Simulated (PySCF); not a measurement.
# SiO2 (silicon dioxide molecule) at CCSD(T)/6-31G(d,p) (spherical functions)

Aim: the vertical ionisation energy of SiO2 (silicon dioxide molecule) at CCSD(T)/6-31G** (spherical functions), from 2 runs. Input form: a Python script.

The calculation is run with PySCF 2.14.0.

## (1) Starting point

SiO2: 3 atoms, total charge 0, spin state singlet. As SMILES, `O=[Si]=O`. The shape is that of a PBE0-D4/def2-TZVP optimisation.

Bond lengths: O1–Si2 1.506 Å, Si2–O3 1.506 Å. Angles: O1–Si2–O3 180.0°.

## (2) A single-point energy at CCSD(T)/6-31G(d,p) (spherical functions)

Contents of run.py:

```python
# O=[Si]=O
from pyscf import gto, cc

mol = gto.M(
    atom=[
    ('O', (0.697730, 1.229600, 0.518760)),
    ('Si', (-0.000010, 0.000000, -0.000000)),
    ('O', (-0.697730, -1.229610, -0.518760)),
],
    spin=0,
    verbose=4,
    max_memory=1860,
    basis='6-31g**',
)

mf = mol.RHF()
mf.conv_tol = 1e-10
mf.kernel()
if not mf.converged:
    mf = mf.newton().run(mf.mo_coeff, mf.mo_occ)

mycc = cc.CCSD(mf, frozen=7)
mycc.kernel()
e_t = mycc.ccsd_t()
e_tot = mycc.e_tot + e_t
print('E = %.10f Eh' % e_tot)
```

Command:

```console
OMP_NUM_THREADS=1 python run.py
```

Standard output:

```text
PySCF version 2.14.0

[INPUT] num. atoms = 3
[INPUT] num. electrons = 30
[INPUT] charge = 0
[INPUT] spin (= nelec alpha-beta = 2S) = 0
[INPUT] symmetry False subgroup None
[INPUT] Mole.unit = angstrom
[INPUT] Symbol           X                Y                Z      unit          X                Y                Z       unit  Magmom
[INPUT]  1 O      0.697730000000   1.229600000000   0.518760000000 AA    1.318518608893   2.323607242765   0.980314324379 Bohr   0.0
[INPUT]  2 Si    -0.000010000000   0.000000000000   0.000000000000 AA   -0.000018897261   0.000000000000   0.000000000000 Bohr   0.0
[INPUT]  3 O     -0.697730000000  -1.229610000000  -0.518760000000 AA   -1.318518608893  -2.323626140026  -0.980314324379 Bohr   0.0

nuclear repulsion = 89.9564389905779
number of shells = 20
number of NR pGTOs = 105
number of NR cGTOs = 46
basis = 6-31g**
ecp = {}

******** <class 'pyscf.scf.hf.RHF'> ********
method = RHF
initial guess = minao
damping factor = 0
level_shift factor = 0
DIIS = <class 'pyscf.scf.diis.CDIIS'>
diis_start_cycle = 1
diis_space = 8
diis_damp = 0
SCF conv_tol = 1e-10
SCF conv_tol_grad = None
SCF max_cycles = 50
direct_scf = True
direct_scf_tol = 1e-13
Set gradient conv threshold to 1e-05
Initial guess from minao.
init E= -438.671217590439
  HOMO = -0.502312858414412  LUMO = -0.122294485163741  gap/eV = 10.34083
cycle= 1 E= -438.44688784416  delta_E= 0.224  |g|= 0.872  |ddm|= 2.01
  HOMO = -0.412138473962969  LUMO = -0.00103160541526215  gap/eV = 11.18679
cycle= 2 E= -438.50426726035  delta_E= -0.0574  |g|= 0.74  |ddm|= 1.21
  HOMO = -0.511902953881639  LUMO = 0.000725726956743777  gap/eV = 13.94934
cycle= 3 E= -438.614088444625  delta_E= -0.11  |g|= 0.0396  |ddm|= 0.526
  HOMO = -0.500842515070322  LUMO = 0.0122497371108343  gap/eV = 13.96195
cycle= 4 E= -438.614744933688  delta_E= -0.000656  |g|= 0.0121  |ddm|= 0.0486
  HOMO = -0.500279586265838  LUMO = 0.0115777836466662  gap/eV = 13.92835
cycle= 5 E= -438.614874241785  delta_E= -0.000129  |g|= 0.00417  |ddm|= 0.0255
  HOMO = -0.499745250015373  LUMO = 0.0109792893844376  gap/eV = 13.89752
cycle= 6 E= -438.614893162122  delta_E= -1.89e-05  |g|= 0.000679  |ddm|= 0.0128
  HOMO = -0.499819618832464  LUMO = 0.0109244224617102  gap/eV = 13.89805
cycle= 7 E= -438.614893442896  delta_E= -2.81e-07  |g|= 0.000152  |ddm|= 0.00141
  HOMO = -0.499806703959388  LUMO = 0.0109344094900137  gap/eV = 13.89797
cycle= 8 E= -438.614893449277  delta_E= -6.38e-09  |g|= 1.46e-05  |ddm|= 0.000202
  HOMO = -0.499807127383681  LUMO = 0.0109323152995442  gap/eV = 13.89793
cycle= 9 E= -438.614893449365  delta_E= -8.82e-11  |g|= 1.76e-06  |ddm|= 2.54e-05
  HOMO = -0.499807097254013  LUMO = 0.0109321683822317  gap/eV = 13.89792
Extra cycle  E= -438.614893449366  delta_E= -2.27e-13  |g|= 1.31e-06  |ddm|= 2.45e-06
converged SCF energy = -438.614893449366

******** <class 'pyscf.cc.ccsd.CCSD'> ********
CC2 = 0
CCSD nocc = 8, nmo = 39
frozen orbitals 7
max_cycle = 50
direct = 0
conv_tol = 1e-07
conv_tol_normt = 1e-05
diis_space = 6
diis_start_cycle = 0
diis_start_energy_diff = 1e+09
Init t2, MP2 energy = -439.070128936639  E_corr(MP2) -0.455235487273632
Init E_corr(CCSD) = -0.45523548727406
cycle = 1  E_corr(CCSD) = -0.427388023164055  dE = 0.0278474641  norm(t1,t2) = 0.102247
cycle = 2  E_corr(CCSD) = -0.450926422352265  dE = -0.0235383992  norm(t1,t2) = 0.043292
cycle = 3  E_corr(CCSD) = -0.447389232124227  dE = 0.00353719023  norm(t1,t2) = 0.0297698
cycle = 4  E_corr(CCSD) = -0.449975971651902  dE = -0.00258673953  norm(t1,t2) = 0.00843643
cycle = 5  E_corr(CCSD) = -0.450110544987792  dE = -0.000134573336  norm(t1,t2) = 0.00114578
cycle = 6  E_corr(CCSD) = -0.450034737503804  dE = 7.5807484e-05  norm(t1,t2) = 0.000452362
cycle = 7  E_corr(CCSD) = -0.450001286513613  dE = 3.34509902e-05  norm(t1,t2) = 0.000151677
cycle = 8  E_corr(CCSD) = -0.450009179949933  dE = -7.89343632e-06  norm(t1,t2) = 5.88763e-05
cycle = 9  E_corr(CCSD) = -0.450009287839328  dE = -1.07889395e-07  norm(t1,t2) = 2.64061e-05
cycle = 10  E_corr(CCSD) = -0.450007802752511  dE = 1.48508682e-06  norm(t1,t2) = 8.11023e-06
cycle = 11  E_corr(CCSD) = -0.450008582517152  dE = -7.79764641e-07  norm(t1,t2) = 4.07519e-06
cycle = 12  E_corr(CCSD) = -0.450008371127431  dE = 2.1138972e-07  norm(t1,t2) = 1.51884e-06
cycle = 13  E_corr(CCSD) = -0.450008378509988  dE = -7.38255668e-09  norm(t1,t2) = 5.62708e-07
CCSD converged
E(CCSD) = -439.0649018278756  E_corr = -0.450008378509988
CCSD(T) correction = -0.016473548029681
E = -439.0813753759 Eh
```

Run time: 1.8 s. Hardware: 1 thread of Arm Neoverse V2, shared host; peak memory 0.14 GiB.

## (3) The doublet cation

Contents of input.py:

```python
from pyscf import gto, scf, cc

mol = gto.M(
    atom=[
    ('O', (0.697730, 1.229600, 0.518760)),
    ('Si', (-0.000010, 0.000000, -0.000000)),
    ('O', (-0.697730, -1.229610, -0.518760)),
],
    basis='6-31g**',
    spin=1,
    verbose=4,
    max_memory=1860,
    charge=1,
)

mf = scf.UHF(mol)
mf.conv_tol = 1e-10
mf.kernel()
if not mf.converged:
    mf = mf.newton().run(mf.mo_coeff, mf.mo_occ)

mycc = cc.CCSD(mf, frozen=7)
mycc.kernel()
e_t = mycc.ccsd_t()
e_final = mycc.e_tot + e_t
print(f'total energy: {e_final:.8f} hartree')
```

Command:

```console
OMP_NUM_THREADS=1 python input.py
```

Standard output:

```text
PySCF version 2.14.0

[INPUT] num. atoms = 3
[INPUT] num. electrons = 29
[INPUT] charge = 1
[INPUT] spin (= nelec alpha-beta = 2S) = 1
[INPUT] symmetry False subgroup None
[INPUT] Mole.unit = angstrom
[INPUT] Symbol           X                Y                Z      unit          X                Y                Z       unit  Magmom
[INPUT]  1 O      0.697730000000   1.229600000000   0.518760000000 AA    1.318518608893   2.323607242765   0.980314324379 Bohr   0.0
[INPUT]  2 Si    -0.000010000000   0.000000000000   0.000000000000 AA   -0.000018897261   0.000000000000   0.000000000000 Bohr   0.0
[INPUT]  3 O     -0.697730000000  -1.229610000000  -0.518760000000 AA   -1.318518608893  -2.323626140026  -0.980314324379 Bohr   0.0

nuclear repulsion = 89.9564389905779
number of shells = 20
number of NR pGTOs = 105
number of NR cGTOs = 46
basis = 6-31g**
ecp = {}

******** <class 'pyscf.scf.uhf.UHF'> ********
method = UHF
initial guess = minao
damping factor = 0
level_shift factor = 0
DIIS = <class 'pyscf.scf.diis.CDIIS'>
diis_start_cycle = 1
diis_space = 8
diis_damp = 0
SCF conv_tol = 1e-10
SCF conv_tol_grad = None
SCF max_cycles = 50
direct_scf = True
direct_scf_tol = 1e-13
number electrons alpha = 15  beta = 14
Set gradient conv threshold to 1e-05
init E= -438.671217590439
[... the frontier-level lines of each cycle are left out ...]


cycle= 1 E= -438.053069673289  delta_E= 0.618  |g|= 0.429  |ddm|= 1.48
cycle= 2 E= -438.153696233207  delta_E= -0.101  |g|= 0.267  |ddm|= 0.734
cycle= 3 E= -438.187320569203  delta_E= -0.0336  |g|= 0.0714  |ddm|= 0.231
cycle= 4 E= -438.19586752291  delta_E= -0.00855  |g|= 0.0438  |ddm|=  0.1
cycle= 5 E= -438.201919089065  delta_E= -0.00605  |g|= 0.0197  |ddm|= 0.131
cycle= 6 E= -438.203219738169  delta_E= -0.0013  |g|= 0.00723  |ddm|= 0.0817
cycle= 7 E= -438.203360535219  delta_E= -0.000141  |g|= 0.00287  |ddm|= 0.0239
cycle= 8 E= -438.203383693898  delta_E= -2.32e-05  |g|= 0.000591  |ddm|= 0.0128
cycle= 9 E= -438.203384316125  delta_E= -6.22e-07  |g|= 0.000207  |ddm|= 0.00146
cycle= 10 E= -438.203384392675  delta_E= -7.66e-08  |g|= 0.000113  |ddm|= 0.000494
cycle= 11 E= -438.203384405362  delta_E= -1.27e-08  |g|= 4.27e-05  |ddm|= 0.000148
cycle= 12 E= -438.203384408713  delta_E= -3.35e-09  |g|= 1.1e-05  |ddm|= 0.000121
cycle= 13 E= -438.203384408946  delta_E= -2.33e-10  |g|= 4.08e-06  |ddm|= 2.77e-05
cycle= 14 E= -438.203384408974  delta_E= -2.77e-11  |g|= 1.48e-06  |ddm|= 1.05e-05
Extra cycle  E= -438.203384408978  delta_E= -3.98e-12  |g|= 1.23e-06  |ddm|= 2.29e-06
converged SCF energy = -438.203384408978  <S^2> = 1.0875117  2S+1 = 2.3130168

******** <class 'pyscf.cc.uccsd.UCCSD'> ********
CC2 = 0
CCSD nocc = (np.int64(8), np.int64(7)), nmo = (39, 39)
frozen orbitals 7
max_cycle = 50
direct = 0
conv_tol = 1e-07
conv_tol_normt = 1e-06
diis_space = 6
diis_start_cycle = 0
diis_start_energy_diff = 1e+09
Init t2, MP2 energy = -0.3767765176335
Init E_corr(UCCSD) = -0.376776517635706
cycle = 1  E_corr(UCCSD) = -0.377610753136595  dE = -0.000834235501  norm(t1,t2) = 0.155105
cycle = 2  E_corr(UCCSD) = -0.398963009064181  dE = -0.0213522559  norm(t1,t2) = 0.0686674
cycle = 3  E_corr(UCCSD) = -0.401621210024117  dE = -0.00265820096  norm(t1,t2) = 0.0536384
cycle = 4  E_corr(UCCSD) = -0.416458132472793  dE = -0.0148369224  norm(t1,t2) = 0.035356
cycle = 5  E_corr(UCCSD) = -0.415354361634107  dE = 0.00110377084  norm(t1,t2) = 0.0076044
cycle = 6  E_corr(UCCSD) = -0.415577211888664  dE = -0.000222850255  norm(t1,t2) = 0.00463766
cycle = 7  E_corr(UCCSD) = -0.416136745999304  dE = -0.000559534111  norm(t1,t2) = 0.00197902
cycle = 8  E_corr(UCCSD) = -0.41598302354524  dE = 0.000153722454  norm(t1,t2) = 0.00077352
cycle = 9  E_corr(UCCSD) = -0.416036002293967  dE = -5.29787487e-05  norm(t1,t2) = 0.000247142
cycle = 10  E_corr(UCCSD) = -0.416035250616028  dE = 7.51677939e-07  norm(t1,t2) = 9.53235e-05
cycle = 11  E_corr(UCCSD) = -0.416036423003134  dE = -1.17238711e-06  norm(t1,t2) = 4.27759e-05
cycle = 12  E_corr(UCCSD) = -0.416037128774045  dE = -7.05770911e-07  norm(t1,t2) = 1.94331e-05
cycle = 13  E_corr(UCCSD) = -0.416035813675817  dE = 1.31509823e-06  norm(t1,t2) = 9.00502e-06
cycle = 14  E_corr(UCCSD) = -0.416035817929382  dE = -4.25356544e-09  norm(t1,t2) = 3.0245e-06
cycle = 15  E_corr(UCCSD) = -0.416035759002495  dE = 5.89268873e-08  norm(t1,t2) = 1.3411e-06
cycle = 16  E_corr(UCCSD) = -0.416035764651443  dE = -5.64894753e-09  norm(t1,t2) = 6.64992e-07
UCCSD converged
E(UCCSD) = -438.6194201736296  E_corr = -0.4160357646514425
UCCSD(T) correction = -0.0159813924458631
total energy: -438.63540157 hartree
```

It took 5.1 s on 1 thread of Arm Neoverse V2, shared host; peak memory 0.2 GiB.

## (4) Outcome

At CCSD(T)/6-31G** (spherical functions), 7 core orbitals frozen:

| quantity | value |
| --- | --- |
| singlet SiO2: total energy | -439.08138 Eh |
| singlet SiO2: dipole moment (Hartree–Fock density) | 0.00 D |
| singlet SiO2: HOMO energy (Hartree–Fock orbitals) | -13.60 eV |
| singlet SiO2: LUMO energy (Hartree–Fock orbitals) | 0.30 eV |
| singlet SiO2: HOMO–LUMO gap (Hartree–Fock orbitals) | 13.90 eV |
| singlet SiO2: correlation energy (7 core orbitals frozen) | -466.5 mEh |
| singlet SiO2: (T) correction | -16.47 mEh |
| singlet SiO2: T1 diagnostic | 0.027 |
| doublet cation: total energy | -438.63540 Eh |
| doublet cation: HOMO energy (Hartree–Fock orbitals) (highest over α and β) | -18.66 eV |
| doublet cation: LUMO energy (Hartree–Fock orbitals) (lowest over α and β) | -9.06 eV |
| doublet cation: correlation energy (7 core orbitals frozen) | -432.0 mEh |
| doublet cation: (T) correction | -15.98 mEh |
| doublet cation: ⟨S²⟩ of the reference determinant | 1.088 |
| doublet cation: T1 diagnostic | 0.059 |
| vertical ionisation energy (to the doublet cation) | 12.136 eV |

**Reading.** The vertical ionisation energy comes to 12.14 eV (280 kcal/mol). The T1 diagnostic (singlet SiO2) of 0.027 is above the customary mark for such species, so a single reference may not serve. Mulliken charges (singlet SiO2) of the mean-field density run from -0.67 on O1 to +1.34 on Si2. The triples (singlet SiO2) make up 3.5 % of the correlation energy. ⟨S²⟩ (doublet cation) is 1.09 where a pure doublet has 0.75: the reference is spin-contaminated. The T1 diagnostic (doublet cation) of 0.059 is above the customary mark for such species, so a single reference may not serve.
